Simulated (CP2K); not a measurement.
# C2F4 (tetrafluoroethylene) at PM6

What is the vertical ionisation energy of C2F4 (tetrafluoroethylene) at PM6? 

The results are computed with CP2K 2026.2.

1 further run of the same task is left out (set aside as unsound or not needed).

### Step 1. The molecule

C2F4 has 6 atoms, charge 0, and is taken as a singlet. SMILES: `FC(F)=C(F)F`. The shape is that of a PBE0-D4/def2-TZVP optimisation.

Bond lengths: F1–C2 1.310 Å, C2–F3 1.310 Å, C2–C4 1.320 Å, C4–F5 1.310 Å, C4–F6 1.310 Å. Angles: F1–C2–F3 113.3°, F1–C2–C4 123.4°, F3–C2–C4 123.4°, C2–C4–F5 123.4°, C2–C4–F6 123.4°, F5–C4–F6 113.3°.

### Step 2. A single-point energy at PM6

File calc.inp:

```
&GLOBAL
 PROJECT calc
 RUN_TYPE ENERGY
 PRINT_LEVEL MEDIUM
&END

&FORCE_EVAL
 METHOD Quickstep
 &DFT
  ! Quickstep
  &QS
   METHOD PM6
   EPS_DEFAULT 1.0E-10
   &SE
    &COULOMB
     CUTOFF [angstrom] 50
     RC_RANGE [angstrom] 0
    &END
    &EXCHANGE
     CUTOFF [angstrom] 50
     RC_RANGE [angstrom] 0
    &END
   &END
  &END
  ! no periodic images
  &POISSON
   PERIODIC NONE
   POISSON_SOLVER ANALYTIC
  &END
  ! SCF settings
  &SCF
   SCF_GUESS ATOMIC
   EPS_SCF 1.0E-06
   MAX_SCF 80
   ADDED_MOS 2
   &DIAGONALIZATION
    ALGORITHM STANDARD
   &END
   &MIXING
    METHOD DIRECT_P_MIXING
    ALPHA 0.4
   &END
  &END
  ! extra output
  &PRINT
   &MOMENTS
    PERIODIC F
    REFERENCE COM
    MAX_MOMENT 1
   &END
   &MO ON
    ENERGIES T
    OCCUPATION_NUMBERS T
    NDIGITS 6
    &EACH
     QS_SCF 0
    &END
    ADD_LAST NUMERIC
   &END
   &HIRSHFELD OFF
   &END
  &END
 &END
 ! atoms, cell and kinds
 &SUBSYS
  &CELL
   ABC 12.3 13 11.7
   PERIODIC NONE
  &END
  &COORD
   F      7.312200     5.376150     5.149650
   C      6.345500     5.870450     5.883350
   F      5.805500     4.990050     6.689950
   C      5.954600     7.129450     5.816550
   F      6.494500     8.009950     5.010050
   F      4.987800     7.623750     6.550250
  &END
 &END
&END
```

Launch:

```bash
$ OMP_NUM_THREADS=1 cp2k.psmp calc.inp > calc.out
```

Standard output, cut to the lines that bear on the results:

```text
CP2K| version string:                                       CP2K version 2026.2
[...]
 GLOBAL| Method name                                                        CP2K
[...]
 GLOBAL| Run type                                                         ENERGY
[...]
                             - Atoms:                                          6
[...]
                             - Spherical basis functions:                     24
[...]
 Number of electrons:                                                         36
[...]
     1 P_Mix/Diag. 0.40E+00    0.0     0.55752102       -73.0005402358 -7.30E+01
[...]
    17 DIIS/Diag.  0.26E-07    0.0     0.00000004       -78.2163974853 -4.73E-12
  *** SCF run converged in    17 steps ***
  Core-core repulsion energy [eV]:                           3159.53359680314134
  Core Hamiltonian energy [eV]:                             -3531.61496151405936
  Two-electron integral energy [eV]:                        -3512.59010227666431
  Electronic energy [eV]:                                   -5287.91001265239083
  Total energy [eV]:                                        -2128.37641584924995
  Atomic reference energy [eV]:                              2121.13106982940099
  Heat of formation [kcal/mol]:                              -167.08166168723054
[...]
 SE_DIPOLE| Moment [Debye]         -0.00023516       0.00011269       0.00016837
 SE_DIPOLE| Derivative [a.u.]       0.00000000       0.00000000       0.00000000
 ENERGY| Total FORCE_EVAL ( QS ) energy [hartree]            -78.216397485291438
[...]
```

It took 0.26 s on 1 thread of Arm Neoverse V1, shared host.

### Step 3. The doublet cation

File qs.inp:

```
&FORCE_EVAL
  METHOD QS
  &DFT
    CHARGE 1
    MULTIPLICITY 2
    SPIN_POLARIZED T
    &QS
      METHOD PM6
      EPS_DEFAULT 1.0E-10
      &SE
        &COULOMB
          CUTOFF [angstrom] 50
          RC_RANGE [angstrom] 0
        &END COULOMB
        &EXCHANGE
          CUTOFF [angstrom] 50
          RC_RANGE [angstrom] 0
        &END EXCHANGE
      &END SE
    &END QS
    &POISSON
      PERIODIC NONE
      POISSON_SOLVER ANALYTIC
    &END POISSON
    ! self-consistent field
    &SCF
      SCF_GUESS ATOMIC
      EPS_SCF 1.0E-06
      MAX_SCF 80
      ADDED_MOS 2
      &DIAGONALIZATION
        ALGORITHM STANDARD
      &END DIAGONALIZATION
      &MIXING
        METHOD DIRECT_P_MIXING
        ALPHA 0.4
      &END MIXING
    &END SCF
    &PRINT
      &MOMENTS
        PERIODIC F
        REFERENCE COM
        MAX_MOMENT 1
      &END MOMENTS
      &MO ON
        ENERGIES T
        OCCUPATION_NUMBERS T
        NDIGITS 6
        &EACH
          QS_SCF 0
        &END EACH
        ADD_LAST NUMERIC
      &END MO
      &HIRSHFELD OFF
      &END HIRSHFELD
    &END PRINT
  &END DFT
  ! structure
  &SUBSYS
    &CELL
      ABC 12.3 13 11.7
      PERIODIC NONE
    &END CELL
    &COORD
      F      7.312200     5.376150     5.149650
      C      6.345500     5.870450     5.883350
      F      5.805500     4.990050     6.689950
      C      5.954600     7.129450     5.816550
      F      6.494500     8.009950     5.010050
      F      4.987800     7.623750     6.550250
    &END COORD
  &END SUBSYS
&END FORCE_EVAL

&GLOBAL
  PROJECT qs
  RUN_TYPE ENERGY
  PRINT_LEVEL MEDIUM
&END GLOBAL
```

Launch:

```bash
$ OMP_NUM_THREADS=1 cp2k.psmp -i qs.inp -o qs.out
```

Standard output, cut to the lines that bear on the results:

```text
CP2K| version string:                                       CP2K version 2026.2
[...]
 GLOBAL| Method name                                                        CP2K
[...]
 GLOBAL| Run type                                                         ENERGY
[...]
                             - Atoms:                                          6
[...]
                             - Spherical basis functions:                     24
[...]
 Number of electrons:                                                         18
[...]
     1 P_Mix/Diag. 0.40E+00    0.0     0.34137300       -72.2367757290 -7.22E+01
[...]
    15 DIIS/Diag.  0.12E-06    0.0     0.00000036       -77.8228152583 -1.42E-11
  *** SCF run converged in    15 steps ***
  Core-core repulsion energy [eV]:                           3159.53359680314134
  Core Hamiltonian energy [eV]:                             -3459.10097724344541
  Two-electron integral energy [eV]:                        -3636.19823670012374
  Electronic energy [eV]:                                   -5277.20009559350729
  Total energy [eV]:                                        -2117.66649879036595
  Atomic reference energy [eV]:                              2121.13106982940099
  Heat of formation [kcal/mol]:                                79.89491249274468
[...]
 SE_DIPOLE| Moment [Debye]         -0.00030085       0.00014521       0.00019326
 SE_DIPOLE| Derivative [a.u.]       0.00000000       0.00000000       0.00000000
 ENERGY| Total FORCE_EVAL ( QS ) energy [hartree]            -77.822815258259510
[...]
```

It took 0.28 s on 1 thread of Arm Neoverse V1, shared host.

### Step 4. Outcome

At PM6:

| quantity | value |
| --- | --- |
| singlet C2F4: total energy | -78.21640 Eh |
| singlet C2F4: dipole moment | 0.00 D |
| singlet C2F4: HOMO energy | -11.03 eV |
| singlet C2F4: LUMO energy | -0.37 eV |
| singlet C2F4: HOMO–LUMO gap | 10.66 eV |
| singlet C2F4: heat of formation | -167.1 kcal/mol |
| doublet cation: total energy | -77.82282 Eh |
| doublet cation: HOMO energy (highest over α and β) | -18.52 eV |
| doublet cation: LUMO energy (lowest over α and β) | -10.37 eV |
| doublet cation: heat of formation | 79.9 kcal/mol |
| vertical ionisation energy (to the doublet cation) | 10.710 eV |

**Reading.** Removing an electron at fixed nuclei costs 10.71 eV (1033 kJ/mol).
